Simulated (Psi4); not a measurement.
**CH2BN (SMILES BC#N): HF/3ZaPa-NR (density fitting, sweep point 2)**

Aim: the vertical electron affinity of CH2BN at HF/3ZaPa-NR (density fitting, sweep point 2), from 2 runs. 

The results are computed with Psi4 1.11.

## Step 1: The system as given

CH2BN: 5 atoms, total charge 0, spin state singlet. As SMILES, `BC#N`. The shape is that of a PBE0-D4/def2-TZVP optimisation.

Bond lengths: B1–C2 1.522 Å, C2–N3 1.154 Å, B1–H4 1.189 Å, B1–H5 1.189 Å. Angles: B1–C2–N3 180.0°, C2–B1–H4 118.9°, C2–B1–H5 118.9°, H4–B1–H5 122.2°.

## Step 2: The energy at HF/3ZaPa-NR (density fitting, sweep point 2)

input.in reads:

```
memory 1600 mb

molecule system {
  B     -0.41422797     0.83393614    -0.64609736
  C      0.66650640    -1.31657219     0.92728861
  N      1.48626960    -2.94721686     2.12065066
  H     -1.40652315     0.35413468    -2.60328671
  H     -0.23791652     2.93663440     0.12339912
  units au
  symmetry c1
}

set basis 3ZaPa-NR
set reference rhf
set puream true
set scf_type df

energy('scf')
```

On the command line:

```sh
$ psi4 -n 1 input.in input.out
```

input.out:

```text
[...]
  Running in c1 symmetry.
[...]
  Nuclear repulsion =   46.207232356449126
[...]
  Multiplicity = 1
[...]
  Nalpha       = 10
  Nbeta        = 10
[...]
    Number of basis functions: 153
[...]
   @DF-RHF iter   1:  -118.14203079320154   -1.26699e+00   1.85207e-03 DIIS/ADIIS
[...]
   @DF-RHF iter   8:  -118.18825887148864   -4.29433e-07   8.78157e-07 DIIS
[...]
    Orbital Energies [Eh]
    ---------------------
    Doubly Occupied:
       1A    -15.598008     2A    -11.266151     3A     -7.669401
       4A     -1.234145     5A     -0.831461     6A     -0.629740
       7A     -0.569615     8A     -0.566297     9A     -0.493649
      10A     -0.474954
[...]
  @DF-RHF Final Energy:  -118.18825887148864
   => Energetics <=
    Nuclear Repulsion Energy =             46.2072323564491256
    One-Electron Energy =                -250.1242423835876991
    Two-Electron Energy =                  85.7287511556499453
    Total Energy =                       -118.1882588714886424
[...]
 Multipole Moments:
 ------------------------------------------------------------------------------------
     Multipole            Electronic (a.u.)      Nuclear  (a.u.)        Total (a.u.)
 ------------------------------------------------------------------------------------
 L = 1.  Multiply by 2.5417464519 to convert [e a0] to [Debye]
 Dipole X            :          0.4330656           -0.8903588           -0.4572931
 Dipole Y            :         -0.8613013            1.7712034            0.9099021
 Dipole Z            :          0.6303311           -1.2960883           -0.6657572
 Magnitude           :                                                    1.2166641
[...]
```

Wall time 4.8 s (1 thread of Intel Xeon Platinum 8259CL at 2.50GHz (Skylake/Cascade Lake), shared host); peak memory 0.33 GiB.

## Step 3: The doublet anion

ch2bn.inp reads:

```
memory 1600 MB

molecule system {
  -1 2
  B     -0.41422797     0.83393614    -0.64609736
  C      0.66650640    -1.31657219     0.92728861
  N      1.48626960    -2.94721686     2.12065066
  H     -1.40652315     0.35413468    -2.60328671
  H     -0.23791652     2.93663440     0.12339912
  units au
  symmetry c1
}

set reference uhf
set puream true
set scf_type df
set maxiter 150

energy_value, wavefunction = energy('scf/3ZaPa-NR', return_wfn=True)
```

On the command line:

```sh
$ psi4 -i ch2bn.inp -o ch2bn.out -n 1
```

ch2bn.out:

```text
[...]
  Running in c1 symmetry.
[...]
  Nuclear repulsion =   46.207232356449126
[...]
  Multiplicity = 2
[...]
  Nalpha       = 11
  Nbeta        = 10
[...]
    Number of basis functions: 153
[...]
   @DF-UHF iter   1:  -118.09163045868922   -1.21659e+00   2.71191e-03 ADIIS/DIIS
[...]
   @DF-UHF iter  13:  -118.20689574590881   -2.67686e-07   7.69852e-07 DIIS
[...]
   @S^2 Observed:                8.138381420E-01
[...]
    Orbital Energies [Eh]
    ---------------------
    Alpha Occupied:
       1A    -15.351069     2A    -11.033695     3A     -7.363383
       4A     -1.013920     5A     -0.587002     6A     -0.391822
       7A     -0.326563     8A     -0.314437     9A     -0.308898
      10A     -0.243151    11A     -0.051063
    Alpha Virtual:
      12A      0.134084    13A      0.159453    14A      0.169856
      15A      0.175736    16A      0.188066    17A      0.226329
      18A      0.247719    19A      0.280949    20A      0.300723
      21A      0.333004    22A      0.333455    23A      0.335423
      24A      0.343004    25A      0.351271    26A      0.360715
[...]
  @DF-UHF Final Energy:  -118.20689574590881
   => Energetics <=
    Nuclear Repulsion Energy =             46.2072323564491256
    One-Electron Energy =                -255.0899250412595052
    Two-Electron Energy =                  90.6757969389015557
    Total Energy =                       -118.2068957459088097
  UHF NO Occupations:
  HONO-2 :    9  A 1.9940034
  HONO-1 :   10  A 1.9786286
[...]
 Multipole Moments:
 ------------------------------------------------------------------------------------
     Multipole            Electronic (a.u.)      Nuclear  (a.u.)        Total (a.u.)
 ------------------------------------------------------------------------------------
 L = 1.  Multiply by 2.5417464519 to convert [e a0] to [Debye]
 Dipole X            :          1.0568779           -0.8903588            0.1665191
 Dipole Y            :         -2.1025272            1.7712034           -0.3313237
 Dipole Z            :          1.5386060           -1.2960883            0.2425177
 Magnitude           :                                                    0.4430788
[...]
```

Run time: 6 s. Hardware: 1 thread of Intel Xeon Platinum 8259CL at 2.50GHz (Skylake/Cascade Lake), shared host; peak memory 0.33 GiB.

## Step 4: Summary of results

At HF/3ZaPa-NR (density fitting, sweep point 2):

| quantity | value |
| --- | --- |
| singlet CH2BN: total energy | -118.18826 Eh |
| singlet CH2BN: dipole moment | 3.09 D |
| singlet CH2BN: HOMO energy | -12.92 eV |
| singlet CH2BN: LUMO energy | 0.18 eV |
| singlet CH2BN: HOMO–LUMO gap | 13.11 eV |
| doublet anion: total energy | -118.20690 Eh |
| doublet anion: HOMO energy (highest over α and β) | -1.39 eV |
| doublet anion: LUMO energy (lowest over α and β) | 3.65 eV |
| doublet anion: ⟨S²⟩ | 0.814 |
| vertical electron affinity (to the doublet anion) | 0.507 eV |

What this shows: At fixed nuclei the extra electron is bound by 0.51 eV (11.7 kcal/mol). 
